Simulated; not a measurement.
Program: an electronic-structure code.

Input file:

```yaml
crystal:
  periodic: [false, false, false]
  atoms:
    - { symbol: B, position_ang: [0.306953, 0.0, 0.128587] }
    - { symbol: F, position_ang: [0.363582, 0.0, 1.444356] }
    - { symbol: H, position_ang: [1.34099, 0.0, -0.4752] }
    - { symbol: H, position_ang: [-0.775225, 0.0, -0.384044] }
basis:
  gaussian: { orbitals: def2-TZVP }
hamiltonian:
  xc: pbe0
  dispersion: d4
neb:
  order_check: false
  images: 9
  f_tol: 0.05
  max_iterations: 8
  final_atoms:
    - { symbol: B, position_ang: [-0.36409812, 0.00063961, -0.42527696] }
    - { symbol: F, position_ang: [1.79589306, -0.00019052, 1.50256418] }
    - { symbol: H, position_ang: [1.09188989, -0.00022455, 0.86239302] }
  initial_path: idpp
```

Launched with:

```bash
$ dft run input.yaml --threads 1 --pin off --max-ram 2048MiB --backend cpu --events-out ev --progress --plain --runs-dir out
```

Q: What happens when this is run?

A: The program refused the input.

```
Error: invalid value for `neb.final_atoms`: lists 3 atoms but crystal.atoms has 4 — the final endpoint must contain the same atoms in the same order
```

The PBE0-D4/def2-TZVP path search behind this (4 atoms in its input) lasted 0.03 s of wall time on one thread of Arm Neoverse V1. The host was shared with other jobs. The program was a development build.
